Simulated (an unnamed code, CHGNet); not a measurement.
Lattice parameter c (Å) of solids drawn from the class of elemental solids other than molecular ones, at two levels: the machine-learned potential CHGNet-r²SCAN (trained on r²SCAN data), and r²SCAN (unnamed code, plane waves, PAW).

```tsv
solid	CHGNet-r²SCAN	r²SCAN	shift (%)
white tin (β-Sn)	5.007	3.187	-36
double-hcp La	12.268	12.039	-1.87
hcp Tc	4.367	4.382	+0.34
hcp Sc	5.306	5.192	-2.15
hcp Ti	4.741	4.638	-2.17
hcp Re	4.437	4.461	+0.54
hcp Co	4.023	4.019	-0.10
hcp Lu	5.451	5.454	+0.06
hcp Hf	5.175	5.044	-2.53
hcp Zn	5.037	4.924	-2.24
```

The shifts run from -36 % to +0.54 %, with a median of -2.01 %.

The shift of white tin compares two different structures: under CHGNet-r²SCAN the crystal relaxed out of the β-Sn shape, to a = 5.135 Å and c = 5.007 Å, while r²SCAN kept it, at a = 5.885 Å and c = 3.187 Å. It shows a failure of the potential to hold this phase, not a small error in its lattice parameter.

Over all 10 rows r²SCAN is the larger in 3.

The unnamed code's runs of these crystals have no spin polarisation, but for hcp Co. Meta-GGA and hybrid levels favour moments, which can bear on hcp Sc, hcp Ti, hcp Co.

Density-functional runs with spin start from parallel moments for hcp Co.

Spin–orbit coupling is left out, also for the solids with elements from indium on (white tin (β-Sn), double-hcp La, hcp Re, hcp Lu, hcp Hf); its size isn't shown.

The unnamed code's density-functional and Hartree–Fock values are scalar-relativistic unless marked +SOC, with PAW data made under PBE.
